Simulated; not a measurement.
Born–Oppenheimer molecular dynamics of C3H4F2O (10 atoms, charge 0, multiplicity 1). It starts at the highest image of a converged band. Of that band: The profile has 2 maxima (images 1, 5) with wells between them (image 3): this band takes more than one step, which may be the mechanism or a detour left from its start path. Neighbouring images differ by up to 2.7 eV, so the band resolves the path poorly. A vibrational analysis at the climbing image gives one clearly imaginary mode, 1197i cm⁻¹: a first-order saddle point.

Theory: RKS revPBE-D4/6-31G.

```json
{"ensemble": "NVE (velocity Verlet)", "time step": "0.5 fs", "steps asked": "200", "starting velocities drawn for": "100 K", "seed": "8479"}
```

First frame:

```xyz
10
Properties=species:S:1:pos:R:3
F -0.438 -1.624 1.906
C -0.550 -0.402 1.140
C -0.145 -0.591 -0.269
O 1.552 0.217 -0.753
C 0.168 0.652 -1.035
F -0.178 0.643 -2.410
H -1.623 -0.103 1.131
H 0.018 0.384 1.676
H 1.257 -0.893 -0.743
H 0.023 1.665 -0.640
```

Q: How far do the bonds stretch over the last three quarters of this one trajectory? (Pairs bonded in most of those frames.)

A: 
```csv
bond,mean (Å),spread (Å),shortest,longest
F1–C2,1.456,0.026,1.41,1.52
C2–C3,1.523,0.058,1.42,1.63
C2–H7,1.109,0.012,1.09,1.13
C2–H8,1.106,0.014,1.08,1.13
C3–O4,1.609,0.124,1.39,1.82
C3–C5,1.507,0.075,1.36,1.63
C3–H9,1.179,0.113,0.98,1.38
O4–C5,1.450,0.070,1.33,1.55
C5–F6,1.433,0.071,1.32,1.58
C5–H10,1.099,0.019,1.06,1.13
```

Mean temperature of the second half: 1306 K. The conserved energy stayed within 0.79 meV per atom of its start (net change 0.13 meV per atom), so the integration is sound. The system heated up, since it started high on the potential surface and ran downhill. A run of 0.1 ps of so small a system gives no equilibrium averages. The orbitals stay closed-shell, which can raise the energy where a bond breaks towards radicals; this wasn't checked here. Limits of this set-up: no polarisation functions.

The run took 8.9 min on 1 thread of Arm Neoverse V1, with other jobs on the host, peak memory 0.11 GiB.
